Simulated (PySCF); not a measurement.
Bonds broken one at a time in the series cyclopropyl-X. Isolated molecules, 0 K electronic values unless said otherwise. One relaxed conformer stands for each flexible species; it need not be the lowest. Strings in code marks are SMILES.

A: radical fragment (`[OH]`)
B: radical fragment (`[S]C1CC1`)
C: whole molecule (`C1C(Br)C1`)
D: radical fragment (`[SeH]`)
E: radical fragment (`[Cl]`)
F: whole molecule (`[SiH3]C1CC1`)

Problem. Rank these by dipole moment (lowest first), as TPSSh-D3(BJ)/def2-TZVP in PySCF gives it.

Solution. E (0.00 D), D (0.57 D), F (0.96 D), A (1.75 D), C (2.06 D), B (2.44 D)
